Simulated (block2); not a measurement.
**BNH2Cl (SMILES N[B]Cl), step by step**

Aim: a single-point energy (DMRG/ANO-RCC-MB), then a single-point energy (DMRG/ANO-RCC-MB), then the energy (DMRG/ANO-RCC-MB), then a single-point energy (DMRG/ANO-RCC-MB), then a single-point energy (DMRG/ANO-RCC-MB), then the energy (DMRG/ANO-RCC-MB), then the energy (DMRG/ANO-RCC-MB) of BNH2Cl. The job is set up through a Python script.

The results are computed with block2 0.5.4.

## 1. The structure to begin with

The species is BNH2Cl (5 atoms), meant as a doublet with charge 0. SMILES: `N[B]Cl`. Geometry: relaxed at PBE0-D4/def2-TZVP. This is one conformer, not always the lowest.

Bond lengths: N1–B2 1.376 Å, B2–Cl3 1.746 Å, N1–H4 1.005 Å, N1–H5 1.010 Å. Angles: N1–B2–Cl3 124.3°, B2–N1–H4 122.3°, B2–N1–H5 123.4°, H4–N1–H5 114.3°.

## 2. The energy at DMRG/ANO-RCC-MB (run 1)

block2_dmrg.py reads:

```python
import numpy as np
from pyscf import gto, mcscf, mp, scf
from pyblock2._pyscf.ao2mo import integrals as itg
from pyblock2.driver.core import DMRGDriver, SymmetryTypes

mol = gto.M(atom="""
N     -0.334000     0.412100    -0.256700
B     -0.098400    -0.544600     0.704400
Cl     1.343200    -1.526200     0.784600
H     -1.176700     0.959900    -0.273100
H      0.315800     0.625100    -1.000600
""", basis="ano-rcc-mb", spin=1, verbose=4)
print("nao = %d" % (mol.nao))
mf = scf.ROHF(mol)
mf.conv_tol = 1e-10
mf.max_cycle = 200
mf.kernel()
if not mf.converged:
    mf = mf.newton().run(mf.mo_coeff, mf.mo_occ)
print("E(HF) = %.10f" % (mf.e_tot))
occ_no, mo = mcscf.addons.make_natural_orbitals(mp.MP2(mf.to_uhf(), frozen=7).run())
mf.mo_coeff = mo
ncas, n_elec, spin, ecore, h1e, g2e, orb_sym = itg.get_rhf_integrals(mf, ncore=7, ncas=14, pg_symm=False, g2e_symm=1)
drv = DMRGDriver(scratch="./tmp", symm_type=SymmetryTypes.SU2, stack_mem=1500 << 20, n_threads=1)
idx = drv.orbital_reordering(h1e, g2e, method="fiedler")
print("orbital order:", idx.tolist())
h1e = h1e[np.ix_(idx, idx)]
g2e = g2e[np.ix_(idx, idx, idx, idx)]
orb_sym = np.array(orb_sym)[idx]
drv.initialize_system(n_sites=ncas, n_elec=n_elec, spin=spin, orb_sym=orb_sym)
mpo = drv.get_qc_mpo(h1e=h1e, g2e=g2e, ecore=ecore, iprint=0)
mps = drv.get_random_mps(tag="GS", bond_dim=4, nroots=1)
bond_dims = [4] * 3 + [5] * 4
noises = [0.0001] * 3 + [1e-05] * 4 + [0]
thrds = [1e-08] * 7
e = drv.dmrg(mpo, mps, n_sweeps=13, tol=1e-07, bond_dims=bond_dims, noises=noises, thrds=thrds, iprint=1)
ms, dws, es = drv.get_dmrg_results()
print("discarded weight = %.3e" % (dws[-1]))
print(f"total energy = {e:.10f}")
dm1 = drv.get_1pdm(mps)
print("NOONs =", np.round(np.linalg.eigvalsh(dm1)[::-1], 5).tolist())
c_act = mf.mo_coeff[:, 7:21][:, idx]
dm_ao = c_act @ dm1 @ c_act.T + 2 * mf.mo_coeff[:, :7] @ mf.mo_coeff[:, :7].T
print("dipole moment (debye) =", np.round(scf.hf.dip_moment(mol, dm_ao, verbose=0), 4).tolist())
print(f"max block entropy = {max(drv.get_bipartite_entanglement(mps)):.4f}")
csf, coef = drv.get_csf_coefficients(mps, cutoff=0.1, iprint=1)
print(f"leading coefficient squared = {np.max(np.abs(coef)) ** 2:.4f}")
```

The run is started by

```sh
$ python block2_dmrg.py
```

Output:

```text
[INPUT] verbose = 4
[INPUT] num. atoms = 5
[INPUT] num. electrons = 31
[INPUT] charge = 0
[INPUT] spin (= nelec alpha-beta = 2S) = 1
[INPUT] symmetry False subgroup None
[INPUT] Mole.unit = angstrom
[INPUT] Symbol           X                Y                Z      unit          X                Y                Z       unit  Magmom
[INPUT]  1 N     -0.334000000000   0.412100000000  -0.256700000000 AA   -0.631168525605   0.778756135933  -0.485092696176 Bohr   0.0
[INPUT]  2 B     -0.098400000000  -0.544600000000   0.704400000000 AA   -0.185949050657  -1.029144847438   1.331123082144 Bohr   0.0
[INPUT]  3 Cl     1.343200000000  -1.526200000000   0.784600000000 AA    2.538280130516  -2.884100011311   1.482679117334 Bohr   0.0
[INPUT]  4 H     -1.176700000000   0.959900000000  -0.273100000000 AA   -2.223640730776   1.813948106970  -0.516084204619 Bohr   0.0
[INPUT]  5 H      0.315800000000   0.625100000000  -1.000600000000 AA    0.596775510138   1.181267800466  -1.890859960240 Bohr   0.0

[... 48 lines left out ...]
converged SCF energy = -539.296927779666
[... 33 lines left out ...]
Sweep =    7 | Direction = backward | Bond dimension =    5 | Noise =  0.00e+00 | Dav threshold =  1.00e-08
Time elapsed =      1.282 | E =    -539.3325310684 | DE = -2.65e-06 | DW = 6.60130e-04

Sweep =    8 | Direction =  forward | Bond dimension =    5 | Noise =  0.00e+00 | Dav threshold =  1.00e-08
Time elapsed =      1.398 | E =    -539.3349988973 | DE = -2.47e-03 | DW = 9.12725e-04

Sweep =    9 | Direction = backward | Bond dimension =    5 | Noise =  0.00e+00 | Dav threshold =  1.00e-08
Time elapsed =      1.507 | E =    -539.3349947680 | DE = 4.13e-06 | DW = 9.04086e-04

Sweep =   10 | Direction =  forward | Bond dimension =    5 | Noise =  0.00e+00 | Dav threshold =  1.00e-08
Time elapsed =      1.623 | E =    -539.3350091503 | DE = -1.44e-05 | DW = 9.04772e-04

Sweep =   11 | Direction = backward | Bond dimension =    5 | Noise =  0.00e+00 | Dav threshold =  1.00e-08
Time elapsed =      1.733 | E =    -539.3350091572 | DE = -6.84e-09 | DW = 9.04430e-04

discarded weight = 9.044e-04
total energy = -539.3350091572
NOONs = [1.99986, 1.99971, 1.99938, 1.99902, 1.99581, 1.98898, 1.98869, 1.98769, 1.00013, 0.01115, 0.01072, 0.01053, 0.00457, 0.00377]
dipole moment (debye) = [-1.6056, 2.5927, -1.8746]
max block entropy = 0.0939
DTRIE T =      0.001
Number of CSF =          1 (cutoff =       0.1)
Sum of weights of included CSF =    0.975233704531065

CSF          0 020220202-0222  =   -0.987539216705375
leading coefficient squared = 0.9752
```

Run time: 4.2 s. Hardware: 1 thread of Arm Neoverse V2, shared host; peak memory 0.26 GiB.

## 3. A single-point energy at DMRG/ANO-RCC-MB (run 2)

dmrg.py reads:

```python
import numpy as np
from pyscf import gto, mcscf, mp, scf
from pyblock2._pyscf.ao2mo import integrals as itg
from pyblock2.driver.core import DMRGDriver, SymmetryTypes

mol = gto.M(atom="""
N     -0.334000     0.412100    -0.256700
B     -0.098400    -0.544600     0.704400
Cl     1.343200    -1.526200     0.784600
H     -1.176700     0.959900    -0.273100
H      0.315800     0.625100    -1.000600
""", basis="ano-rcc-mb", charge=0, spin=1, verbose=3)
print("basis functions          = %d" % (mol.nao))
mf = scf.ROHF(mol)
mf.conv_tol = 1e-10
mf.max_cycle = 200
mf.kernel()
if not mf.converged:
    mf = mf.newton().run(mf.mo_coeff, mf.mo_occ)
print("reference energy         = %.10f" % (mf.e_tot))
# natural orbitals of MP2 give a compact matrix product state
occ_no, mo = mcscf.addons.make_natural_orbitals(mp.MP2(mf.to_uhf(), frozen=7).run())
mf.mo_coeff = mo
ncas, n_elec, spin, ecore, h1e, g2e, orb_sym = itg.get_rhf_integrals(mf, ncore=7, ncas=14, pg_symm=False, g2e_symm=1)
driver = DMRGDriver(scratch="./tmp", symm_type=SymmetryTypes.SU2, stack_mem=1500 << 20, n_threads=1)
# orbital ordering
idx = driver.orbital_reordering(h1e, g2e, method="fiedler")
print("orbital order:", idx.tolist())
h1e = h1e[np.ix_(idx, idx)]
g2e = g2e[np.ix_(idx, idx, idx, idx)]
orb_sym = np.array(orb_sym)[idx]
driver.initialize_system(n_sites=ncas, n_elec=n_elec, spin=spin, orb_sym=orb_sym)
mpo = driver.get_qc_mpo(h1e=h1e, g2e=g2e, ecore=ecore, iprint=1)
ket = driver.get_random_mps(tag="GS", bond_dim=5, nroots=1)
bond_dims = [5] * 3 + [10] * 4
noises = [0.0001] * 3 + [1e-05] * 4 + [0]
thrds = [1e-08] * 7
e = driver.dmrg(mpo, ket, n_sweeps=13, tol=1e-07, bond_dims=bond_dims, noises=noises, thrds=thrds, iprint=1)
ms, dws, es = driver.get_dmrg_results()
print("DW                       = %.3e" % (dws[-1]))
print("total energy             = %.10f" % (e))
dm1 = driver.get_1pdm(ket)
print("occupation numbers       =", np.round(np.linalg.eigvalsh(dm1)[::-1], 5).tolist())
c_act = mf.mo_coeff[:, 7:21][:, idx]
dm_ao = c_act @ dm1 @ c_act.T + 2 * mf.mo_coeff[:, :7] @ mf.mo_coeff[:, :7].T
print("dipole moment (debye)    =", np.round(scf.hf.dip_moment(mol, dm_ao, verbose=0), 4).tolist())
print(f"largest bipartite entropy = {max(driver.get_bipartite_entanglement(ket)):.4f}")
csf, coef = driver.get_csf_coefficients(ket, cutoff=0.1, iprint=1)
print(f"leading coefficient squared = {np.max(np.abs(coef)) ** 2:.4f}")
```

The run is started by

```sh
$ python dmrg.py
```

Output:

```text
basis functions          = 21
converged SCF energy = -539.296927779666
reference energy         = -539.2969277797
E(UMP2) = -539.38646732984  E_corr = -0.0895395501742334
E(SCS-UMP2) = -539.389436767797  E_corr = -0.0925089881312183
orbital order: [11, 5, 12, 7, 6, 10, 4, 9, 3, 8, 13, 0, 1, 2]
integral symmetrize error =  0.0
integral cutoff error =  0.0
mpo terms =      22177

[... 47 lines left out ...]
Sweep =    9 | Direction = backward | Bond dimension =   10 | Noise =  0.00e+00 | Dav threshold =  1.00e-08
Time elapsed =      2.251 | E =    -539.3524141262 | DE = -3.21e-01 | DW = 8.10316e-04

Sweep =   10 | Direction =  forward | Bond dimension =   10 | Noise =  0.00e+00 | Dav threshold =  1.00e-08
Time elapsed =      2.467 | E =    -539.3596705669 | DE = -7.26e-03 | DW = 1.01797e-03

Sweep =   11 | Direction = backward | Bond dimension =   10 | Noise =  0.00e+00 | Dav threshold =  1.00e-08
Time elapsed =      2.676 | E =    -539.3611904667 | DE = -1.52e-03 | DW = 7.11954e-04

Sweep =   12 | Direction =  forward | Bond dimension =   10 | Noise =  0.00e+00 | Dav threshold =  1.00e-08
Time elapsed =      2.901 | E =    -539.3628899079 | DE = -1.70e-03 | DW = 1.21749e-03

ATTENTION: DMRG is not converged to desired tolerance of 1.00000e-07
DW                       = 1.217e-03
total energy             = -539.3628899079
occupation numbers       = [1.99971, 1.99889, 1.99818, 1.99435, 1.99163, 1.98346, 1.98247, 1.98119, 1.00087, 0.02044, 0.01642, 0.01506, 0.01148, 0.00586]
dipole moment (debye)    = [-1.6266, 2.6742, -1.9636]
largest bipartite entropy = 0.1831
mps center changed (temporarily)
DTRIE T =      0.001
Number of CSF =          1 (cutoff =       0.1)
Sum of weights of included CSF =    0.958588107404124

CSF          0 020220202-0222  =   -0.979075128580092
leading coefficient squared = 0.9586
```

Run time: 5.4 s. Hardware: 1 thread of Arm Neoverse V2, shared host; peak memory 0.26 GiB.

The run stopped without converging.

Runs 3 to 6 aren't shown in full; the table further down has their settings and results.

## 4. A single-point energy at DMRG/ANO-RCC-MB (run 7)

dmrg.py reads:

```python
import numpy as np
from pyscf import gto, mcscf, mp, scf
from pyblock2._pyscf.ao2mo import integrals as itg
from pyblock2.driver.core import DMRGDriver, SymmetryTypes

geom = """
N     -0.334000     0.412100    -0.256700
B     -0.098400    -0.544600     0.704400
Cl     1.343200    -1.526200     0.784600
H     -1.176700     0.959900    -0.273100
H      0.315800     0.625100    -1.000600
"""
mol = gto.M(
    atom=geom,
    basis="ano-rcc-mb",
    charge=0,
    spin=1,
    verbose=4,
    max_memory=2000,
)
print("nao                      = %d" % (mol.nao))
mf = scf.ROHF(mol)
mf.conv_tol = 1e-10
mf.max_cycle = 200
mf.kernel()
if not mf.converged:
    mf = mf.newton().run(mf.mo_coeff, mf.mo_occ)
print("E(HF)                    = %.10f" % (mf.e_tot))
# rotate to MP2 natural orbitals
occ_no, mo = mcscf.addons.make_natural_orbitals(mp.MP2(mf.to_uhf(), frozen=7).run())
mf.mo_coeff = mo
ncas, n_elec, spin, ecore, h1e, g2e, orb_sym = itg.get_rhf_integrals(mf, ncore=7, ncas=14, pg_symm=False, g2e_symm=1)
driver = DMRGDriver(scratch="./tmp", symm_type=SymmetryTypes.SU2, stack_mem=1500 << 20, n_threads=1)
# orbital ordering
idx = driver.orbital_reordering(h1e, g2e, method="fiedler")
print("orbital order:", idx.tolist())
h1e = h1e[np.ix_(idx, idx)]
g2e = g2e[np.ix_(idx, idx, idx, idx)]
orb_sym = np.array(orb_sym)[idx]
driver.initialize_system(n_sites=ncas, n_elec=n_elec, spin=spin, orb_sym=orb_sym)
mpo = driver.get_qc_mpo(h1e=h1e, g2e=g2e, ecore=ecore, iprint=1)
ket = driver.get_random_mps(tag="GS", bond_dim=50, nroots=1)
bond_dims = [50] * 3 + [100] * 4
noises = [0.0001] * 3 + [1e-05] * 4 + [0]
thrds = [1e-08] * 7
e = driver.dmrg(mpo, ket, n_sweeps=13, tol=1e-07, bond_dims=bond_dims, noises=noises, thrds=thrds, iprint=1)
ms, dws, es = driver.get_dmrg_results()
print("DW                       = %.3e" % (dws[-1]))
print("final energy             = %.10f" % (e))
dm1 = driver.get_1pdm(ket)
print("NOONs                    =", np.round(np.linalg.eigvalsh(dm1)[::-1], 5).tolist())
c_act = mf.mo_coeff[:, 7:21][:, idx]
dm_ao = c_act @ dm1 @ c_act.T + 2 * mf.mo_coeff[:, :7] @ mf.mo_coeff[:, :7].T
print("dipole / D               =", np.round(scf.hf.dip_moment(mol, dm_ao, verbose=0), 4).tolist())
print("largest bipartite entropy = %.4f" % (max(driver.get_bipartite_entanglement(ket))))
csf, coef = driver.get_csf_coefficients(ket, cutoff=0.05, iprint=1)
print(f"c0^2                     = {np.max(np.abs(coef)) ** 2:.4f}")
```

The run is started by

```sh
$ python dmrg.py
```

Output:

```text
[INPUT] verbose = 4
[INPUT] num. atoms = 5
[INPUT] num. electrons = 31
[INPUT] charge = 0
[INPUT] spin (= nelec alpha-beta = 2S) = 1
[INPUT] symmetry False subgroup None
[INPUT] Mole.unit = angstrom
[INPUT] Symbol           X                Y                Z      unit          X                Y                Z       unit  Magmom
[INPUT]  1 N     -0.334000000000   0.412100000000  -0.256700000000 AA   -0.631168525605   0.778756135933  -0.485092696176 Bohr   0.0
[INPUT]  2 B     -0.098400000000  -0.544600000000   0.704400000000 AA   -0.185949050657  -1.029144847438   1.331123082144 Bohr   0.0
[INPUT]  3 Cl     1.343200000000  -1.526200000000   0.784600000000 AA    2.538280130516  -2.884100011311   1.482679117334 Bohr   0.0
[INPUT]  4 H     -1.176700000000   0.959900000000  -0.273100000000 AA   -2.223640730776   1.813948106970  -0.516084204619 Bohr   0.0
[INPUT]  5 H      0.315800000000   0.625100000000  -1.000600000000 AA    0.596775510138   1.181267800466  -1.890859960240 Bohr   0.0

[... 48 lines left out ...]
converged SCF energy = -539.296927779666
[... 11 lines left out ...]
integral symmetrize error =  0.0
integral cutoff error =  0.0
[... 52 lines left out ...]
Sweep =   10 | Direction =  forward | Bond dimension =  100 | Noise =  0.00e+00 | Dav threshold =  1.00e-08
Time elapsed =     26.678 | E =    -539.4093141451 | DE = 1.58e-07 | DW = 6.43753e-05

Sweep =   11 | Direction = backward | Bond dimension =  100 | Noise =  0.00e+00 | Dav threshold =  1.00e-08
Time elapsed =     29.549 | E =    -539.4093140145 | DE = 1.31e-07 | DW = 6.43484e-05

Sweep =   12 | Direction =  forward | Bond dimension =  100 | Noise =  0.00e+00 | Dav threshold =  1.00e-08
Time elapsed =     32.448 | E =    -539.4093139887 | DE = 2.58e-08 | DW = 6.43406e-05

DW                       = 6.434e-05
final energy             = -539.4093139887
NOONs                    = [1.99939, 1.99608, 1.99285, 1.98628, 1.98144, 1.97509, 1.9749, 1.96047, 1.00112, 0.04758, 0.02345, 0.02274, 0.02179, 0.01681]
dipole / D               = [-1.4424, 2.5564, -1.9545]
largest bipartite entropy = 0.3609
mps center changed (temporarily)
DTRIE T =      0.002
Number of CSF =          5 (cutoff =      0.05)
Sum of weights of included CSF =    0.947297388926542

CSF          0 020220202-0222  =    0.960996931898667
CSF          1 020+202-2-0222  =   -0.099335079282696
CSF          2 020020222-0222  =   -0.088851575043714
CSF          3 200220202-0222  =   -0.058932125457211
CSF          4 020+-+2-2-0222  =   -0.050470090480784
c0^2                     = 0.9235
```

Run time: 35 s. Hardware: 1 thread of Arm Neoverse V2, shared host; peak memory 0.31 GiB.

## 5. All runs side by side

| run | bond dims | bond dimension | energy (Eh) | dipole moment (D) | wall time |
| --- | --- | --- | --- | --- | --- |
| 1 | (4, 5) | 5 | -539.335009 | 3.58 | 4.2 s |
| 2 | (5, 10) | 10 | not converged | – | 5.4 s |
| 3 | (10, 20) | 20 | not converged | – | 6.9 s |
| 4 | (17, 35) | 35 | -539.404829 | 3.49 | 10 s |
| 5 | (25, 50) | 50 | -539.406944 | 3.51 | 14 s |
| 6 | (37, 75) | 75 | -539.408767 | 3.53 | 20 s |
| 7 | (50, 100) | 100 | -539.409314 | 3.53 | 35 s |

Convergence of the total energy of doublet BNH2Cl with the bond dimension, against the last point:

| bond dimension | from the last (mEh) | wall time |
| --- | --- | --- |
| 5 | +74.305 | 4.2 s |
| 35 | +4.485 | 10 s |
| 50 | +2.370 | 14 s |
| 75 | +0.547 | 20 s |
| 100 | +0.000 | 35 s |

Convergence of the dipole moment (of the density that the program reports) of doublet BNH2Cl with the bond dimension, against the last point:

| bond dimension | from the last (D) | wall time |
| --- | --- | --- |
| 5 | +0.0532 | 4.2 s |
| 35 | -0.0386 | 10 s |
| 50 | -0.0134 | 14 s |
| 75 | +0.0008 | 20 s |
| 100 | +0.0000 | 35 s |

## 6. Summary of results

```
                                                                       quantity          value
                                           run 7, DMRG/ANO-RCC-MB: total energy  -539.40931 Eh
run 7, DMRG/ANO-RCC-MB: dipole moment (of the density that the program reports)         3.53 D
```

**Reading.** For the total energy of doublet BNH2Cl to stay within 10 mEh of the last point, 35 is the least that serves (10 s against 35 s). For the total energy of doublet BNH2Cl to stay within 2 mEh of the last point, 75 is the least that serves (20 s against 35 s). For the dipole moment (of the density that the program reports) of doublet BNH2Cl to stay within 0.05 D of the last point, 35 is the least that serves (10 s against 35 s). For the dipole moment (of the density that the program reports) of doublet BNH2Cl to stay within 0.01 D of the last point, 75 is the least that serves (20 s against 35 s). In runs 1, 4, 5, 6, 7 the basis is minimal, so dipoles, gaps and forces are rough. In runs 1, 4, 5, 6, 7 relativity is left out where basis or elements ask for it. All runs together took 96 s, the longest 35 s. 2 of the 7 runs gave no usable result.
